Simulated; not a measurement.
We consider fcc Co (high-temperature phase), described by PBE (PAW).

Settings: plane-wave cutoff 500 eV, 28×28×20 k mesh (along the axes of the cell as run), Fermi–Dirac smearing 0.1 eV, ferromagnetic start, spin-polarised with parallel moments, scalar-relativistic PAW data made under PBE.

Computed at the level's own relaxed cell.

Problem. Estimate the equilibrium volume per atom and lattice constant a that the calculation returns.

Solution. 
- equilibrium volume per atom = 10.92 Å³/atom
- lattice constant a = 3.522 Å

The run finds no gap.

Note: the magnetic order was assumed, not searched for or taken from measurement.

The computed numbers hold no vibrational or temperature effects.

The result took very roughly 6 core-minutes.
